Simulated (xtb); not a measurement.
phenol (C6H6O), singlet, at a GFN2-xTB geometry. Base run: GFN2-xTB (xtb).

The xtb input:
```
$ xtb mol.xyz --gfn 2 --chrg 0 --uhf 0 --json

# file mol.xyz
13

O      2.25929320    -0.29892068    -0.28712446
C      0.92244864    -0.11050524    -0.11205138
C      0.05727731    -1.12549274    -0.50891663
C     -1.30520280    -0.96955503    -0.34668122
C     -1.81889765     0.19127970     0.20900119
C     -0.95832694     1.20012836     0.60342332
C      0.40838273     1.05388413     0.44525121
H      2.74204289     0.47491188     0.02742443
H      0.47387468    -2.02215763    -0.93948404
H     -1.97160197    -1.76074735    -0.65658382
H     -2.88462060     0.30834032     0.33369615
H     -1.34920352     2.10862118     1.03755651
H      1.08107514     1.84396194     0.75422755
```

Variants of this job, named by their change:

| change | ΔE vs base (eV) | SCF cycles | dipole (D) |
|---|---|---|---|
| base | 0.00 | 11 | 1.51 |
| charge = 1; multiplicity = 4 | 18.60 | 16 | - |
| charge = -1; multiplicity = 2 | -2.83 | 13 | - |
| charge = 0; multiplicity = 5 | 9.66 | 11 | 1.76 |
| charge = 2; multiplicity = 1 | 33.52 | 17 | - |
| charge = 1; multiplicity = 2 | 13.61 | 13 | - |
| charge = 0; multiplicity = 3 | 4.59 | 18 | 1.81 |

All states are at the same geometry, so the differences are vertical. In GFN-xTB differences between charges lack an empirical shift and aren't ionisation energies, and spin states lack spin polarisation.
